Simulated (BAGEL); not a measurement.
# ROHF/6-31G(d) (density fitting with qzvpp-jkfit, spherical functions) run of C2H7Si (SMILES C[SiH]C)

Aim: the energy change on altering one bond length of C2H7Si at ROHF/6-31G* (density fitting with qzvpp-jkfit, spherical functions), from 2 runs. 

Program for the calculation: BAGEL 1.2.2.

1 further run of the same task is left out (set aside as unsound or not needed).

## 1. Starting point

C2H7Si: 10 atoms, total charge 0, spin state doublet. As SMILES, `C[SiH]C`. The shape is that of a PBE0-D4/def2-TZVP optimisation.

Bond lengths: C1–Si2 1.877 Å, Si2–C3 1.877 Å, C1–H4 1.095 Å, C1–H5 1.092 Å, C1–H6 1.092 Å, Si2–H7 1.495 Å, C3–H8 1.092 Å, C3–H9 1.092 Å, C3–H10 1.095 Å. Some angles: C1–Si2–C3 111.8°, C1–Si2–H7 110.2°, C3–Si2–H7 110.2°, Si2–C1–H4 110.5°, Si2–C1–H5 111.1°, Si2–C1–H6 111.0°, Si2–C3–H8 111.0°, Si2–C3–H9 111.1°, Si2–C3–H10 110.5°, H4–C1–H5 108.0°.

## 2. The energy at ROHF/6-31G(d) (density fitting with qzvpp-jkfit, spherical functions)

input.json

```json
{ "bagel" : [

{
  "title" : "molecule",
  "basis" : "6-31gs.json",
  "df_basis" : "qzvpp-jkfit",
  "angstrom" : "true",
  "geometry" : [
    { "atom" : "C", "xyz" : [   -1.065300,    0.729000,   -0.876200 ] },
    { "atom" : "Si", "xyz" : [    0.579500,    0.676400,    0.026300 ] },
    { "atom" : "C", "xyz" : [    0.745000,   -0.863300,    1.086800 ] },
    { "atom" : "H", "xyz" : [   -1.173700,   -0.143700,   -1.529000 ] },
    { "atom" : "H", "xyz" : [   -1.145400,    1.625300,   -1.494500 ] },
    { "atom" : "H", "xyz" : [   -1.899100,    0.727900,   -0.170400 ] },
    { "atom" : "H", "xyz" : [    1.707100,    0.752000,   -0.952200 ] },
    { "atom" : "H", "xyz" : [   -0.043500,   -0.905000,    1.841800 ] },
    { "atom" : "H", "xyz" : [    1.708100,   -0.884600,    1.600600 ] },
    { "atom" : "H", "xyz" : [    0.670300,   -1.765000,    0.469600 ] }
  ]
},
{
  "title" : "rohf",
  "nopen" : 1
},
{
  "title" : "print",
  "file" : "orbitals.molden",
  "orbitals" : "true"
}

]}
```

The basis set 6-31G* is read from a file made from the Basis Set Exchange's data (not shown).

Run with:

```console
$ BAGEL_NUM_THREADS=1 BAGEL input.json > input.out
```

Standard output:

```text
* using 1 threads per process

  ===============================================================
  ===============================================================

  *** Geometry ***

  { "atom" : "C", "xyz" : [     -2.013125,      1.377610,     -1.655778 ] },
  { "atom" : "Si", "xyz" : [      1.095096,      1.278211,      0.049700 ] },
  { "atom" : "C", "xyz" : [      1.407846,     -1.631401,      2.053754 ] },
  { "atom" : "H", "xyz" : [     -2.217972,     -0.271554,     -2.889391 ] },
  { "atom" : "H", "xyz" : [     -2.164492,      3.071372,     -2.824196 ] },
  { "atom" : "H", "xyz" : [     -3.588779,      1.375532,     -0.322009 ] },
  { "atom" : "H", "xyz" : [      3.225951,      1.421074,     -1.799397 ] },
  { "atom" : "H", "xyz" : [     -0.082203,     -1.710202,      3.480498 ] },
  { "atom" : "H", "xyz" : [      3.227841,     -1.671652,      3.024696 ] },
  { "atom" : "H", "xyz" : [      1.266683,     -3.335367,      0.887415 ] },

  Number of auxiliary basis functions:      404

  Since a DF basis is specified, we compute 2- and 3-index integrals:
    o Being stored without compression. Storage requirement is 0.012 GB

  Number of basis functions:       60
  Number of electrons      :       33

    * METHOD: MOLECULE                             0.15

  *** Open-shell HF ***

  === Nuclear Repulsion ===
   105.4280848282

      * DIIS with orbital gradients will be used.

  === ROHF iteration (6-31gs.json) ===
      0       -368.58923952          0.03343890           0.05
      1       -368.67834469          0.01260423           0.05
      2       -368.69135647          0.00536065           0.05
      3       -368.69400778          0.00114478           0.05
      4       -368.69425713          0.00019070           0.06
      5       -368.69431354          0.00004472           0.05
      6       -368.69432571          0.00001351           0.05
      7       -368.69432782          0.00000467           0.05
      8       -368.69432847          0.00000073           0.05
      9       -368.69432876          0.00000018           0.05
     10       -368.69432880          0.00000007           0.06
     11       -368.69432880          0.00000003           0.05
     12       -368.69432880          0.00000001           0.05
    * SCF iteration converged.

    * S^2 (ROHF) is 0.7500

    * Permanent dipole moment:
           (    0.208771,     0.168550,    -0.055758) a.u.

    * METHOD: ROHF                                 0.79

    * METHOD: PRINT                                0.01

  ===============================================================
```

Wall time 1.1 s (1 thread of Arm Neoverse V1, shared host).

## 3. The distorted shape at the same level

calc.json

```json
{ "bagel" : [

{
  "title" : "molecule",
  "basis" : "6-31gs.json",
  "df_basis" : "qzvpp-jkfit",
  "angstrom" : true,
  "geometry" : [
    { "atom" : "C", "xyz" : [   -1.546863,    0.739650,   -1.133107 ] },
    { "atom" : "Si", "xyz" : [    0.097937,    0.687050,   -0.230607 ] },
    { "atom" : "C", "xyz" : [    0.263437,   -0.852650,    0.829893 ] },
    { "atom" : "H", "xyz" : [   -1.655263,   -0.133050,   -1.785907 ] },
    { "atom" : "H", "xyz" : [   -1.626963,    1.635950,   -1.751407 ] },
    { "atom" : "H", "xyz" : [   -2.380663,    0.738550,   -0.427307 ] },
    { "atom" : "H", "xyz" : [    1.225537,    0.762650,   -1.209107 ] },
    { "atom" : "H", "xyz" : [   -0.525063,   -0.894350,    1.584893 ] },
    { "atom" : "H", "xyz" : [    1.708100,   -0.884600,    1.600600 ] },
    { "atom" : "H", "xyz" : [    0.188737,   -1.754350,    0.212693 ] }
  ]
},
{ "title" : "rohf", "charge" : 0, "nopen" : 1 },
{ "title" : "print", "file" : "orbitals.molden", "orbitals" : true }

]}
```

The basis set 6-31G* is read from a file made from the Basis Set Exchange's data (not shown).

Run with:

```console
$ BAGEL_NUM_THREADS=1 BAGEL calc.json > calc.out
```

Standard output:

```text
* using 1 threads per process

  ===============================================================
  ===============================================================

  *** Geometry ***

  { "atom" : "C", "xyz" : [     -2.923147,      1.397736,     -2.141262 ] },
  { "atom" : "Si", "xyz" : [      0.185074,      1.298336,     -0.435784 ] },
  { "atom" : "C", "xyz" : [      0.497824,     -1.611275,      1.568270 ] },
  { "atom" : "H", "xyz" : [     -3.127994,     -0.251428,     -3.374875 ] },
  { "atom" : "H", "xyz" : [     -3.074514,      3.091497,     -3.309680 ] },
  { "atom" : "H", "xyz" : [     -4.498801,      1.395657,     -0.807493 ] },
  { "atom" : "H", "xyz" : [      2.315929,      1.441200,     -2.284881 ] },
  { "atom" : "H", "xyz" : [     -0.992225,     -1.690077,      2.995014 ] },
  { "atom" : "H", "xyz" : [      3.227841,     -1.671652,      3.024696 ] },
  { "atom" : "H", "xyz" : [      0.356661,     -3.315241,      0.401932 ] },

  Number of auxiliary basis functions:      404

  Since a DF basis is specified, we compute 2- and 3-index integrals:
    o Being stored without compression. Storage requirement is 0.012 GB

  Number of basis functions:       60
  Number of electrons      :       33

    * METHOD: MOLECULE                             0.15

  *** Open-shell HF ***

  === Nuclear Repulsion ===
   103.7753946975

      * DIIS with orbital gradients will be used.

  === ROHF iteration (6-31gs.json) ===
      0       -368.50555707          0.03283267           0.05
      1       -368.59181948          0.01343151           0.05
      2       -368.60605300          0.00646705           0.05
      3       -368.60970581          0.00129928           0.05
      4       -368.61003172          0.00030994           0.05
      5       -368.61010343          0.00011678           0.05
      6       -368.61011071          0.00002060           0.05
      7       -368.61011866          0.00000710           0.05
      8       -368.61011953          0.00000210           0.05
      9       -368.61011992          0.00000071           0.05
     10       -368.61012002          0.00000026           0.05
     11       -368.61012004          0.00000013           0.05
     12       -368.61012004          0.00000004           0.05
     13       -368.61012005          0.00000001           0.05
     14       -368.61012005          0.00000000           0.05
    * SCF iteration converged.

    * S^2 (ROHF) is 0.7500

    * Permanent dipole moment:
           (    0.451364,     0.132593,     0.097350) a.u.

    * METHOD: ROHF                                 0.87

    * METHOD: PRINT                                0.01

  ===============================================================
```

It took 1.1 s on 1 thread of Arm Neoverse V1, shared host.

## 4. Summary of results

At ROHF/6-31G* (density fitting with qzvpp-jkfit, spherical functions):

| quantity | value |
| --- | --- |
| first shape: total energy | -368.69433 Eh |
| first shape: dipole moment | 0.70 D |
| first shape: ⟨S²⟩ | 0.750 |
| distorted shape: total energy | -368.61012 Eh |
| distorted shape: dipole moment | 1.22 D |
| distorted shape: ⟨S²⟩ | 0.750 |
| energy change with the C3–H9 bond stretched from 1.092 to 1.638 Å | 2.291 eV |

In words: With the C3–H9 bond stretched from 1.092 to 1.638 Å the energy rises by 2.29 eV (53 kcal/mol). The first shape isn't relaxed at this level, so the change isn't measured from a minimum.
